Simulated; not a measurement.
A run for the program: U-wB97X-V/aug-cc-pV(T+d)Z on LiCl, a point of a bond scan (R = 1.815 Å). Files ending in .json are basis or fitting sets from the Basis Set Exchange.

Input:
```yaml
crystal:
  periodic: [false, false, false]
  atoms:
    - {symbol: Li, position_ang: [-0.00000000, -0.00000000, -1.71432359]}
    - {symbol: Cl, position_ang: [0.00000000, 0.00000000, 0.10084256]}
basis:
  gaussian:
    orbitals: aug-cc-pV_T+d_Z.json
hamiltonian:
  xc: {name: wB97X-V}
magnetization: {spin_polarized: true, initial_magnetization: 0}
```

Output:

```
WARN dft: RAYON_NUM_THREADS=1 ignored (pool sized by the plan → 1); use --threads N
Functional definition: wB97X-V
integrals: 0.03 GiB planned
532 factors; their error is unknown
integrals: 0.07 GiB planned
173 factors; integrals over basis functions are off by at most 1.1e-4 eV
mean field: 0.45 GiB planned
mean field evaluation 1: about -12726.5702 eV, gradient 1.4e1 eV
mean field evaluation 2: about -12727.3785 eV, gradient 9.7e0 eV
mean field evaluation 4: about -12727.7037 eV, gradient 1.7e-1 eV
mean field evaluation 8: about -12727.6921 eV, gradient 2.2e-2 eV
mean field evaluation 16: about -12727.6921 eV, gradient 2.7e-5 eV
mean field -12727.69213915 eV, -467.7340589743 hartree, gradient 2.7e-5 eV, S^2 0.000000; 0 other end points of the search recorded, 0 dependent functions left out
reference -12727.69213723 eV, -467.7340589037 hartree; 10, 10 occupied and 91, 91 virtual orbitals, 532 factors
Total energy: -12727.69213723 eV, -467.7340589037 hartree
```

The run converged.

Cost: around 2.3 core-seconds (rough).
